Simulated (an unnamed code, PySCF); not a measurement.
Molecule: C3H6O (charge 0, singlet). SMILES: C[C@H]1CO1
Geometry: optimised at B3LYP-D3(BJ)/def2-TZVP (unnamed code).


Quantity: enthalpy of formation at 298 K (from the atomisation energy, B3LYP-D3(BJ)/def2-TZVP harmonic zero-point and thermal terms from PySCF, and the atoms' enthalpies of formation in the G2/97 table; no spin-orbit terms, and no core term in the frozen-core levels), in kcal/mol. Correlated levels leave the core frozen unless marked. Open shells are spin-unrestricted. Spin-orbit coupling is left out. No relativistic terms. The coupled-cluster limit lacks core correlation, which all-electron functionals hold. CBS marks a two-point X^-3 extrapolation of the correlation energy; Hartree-Fock from the larger set. The bracket is a focal-point correction in the basis named.

| level | program | enthalpy of formation at 298 K (kcal/mol) |
|---|---|---|
| HF/cc-pVQZ | unnamed code | 238.9 |

Question: Estimate the value at RI-MP2/CBS(aug-cc-pVTZ,aug-cc-pVQZ)+[CCSD(T)-MP2]/aug-cc-pVTZ as computed with the unnamed code.

Answer: -21.7 kcal/mol, so HF/cc-pVQZ differs from it by 260.6 kcal/mol.
